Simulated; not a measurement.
Band gap of wurtzite MgTe at the measured cell as the share of exact exchange is varied in the screened HSE06 form (plane-wave PAW, no spin–orbit coupling; the standard share is 25 %).

| exact exchange (%) | gap (eV) |
|---|---|
| 15 | 3.05 |
| 20 | … |
| 40 | … |
| 75 | … |

Fill in the missing entries.


- 20, gap (eV): 3.22
- 40, gap (eV): 3.94
- 75, gap (eV): 5.27

Where the gap is open it grows by about 0.37 eV for each 10 % of exact exchange.
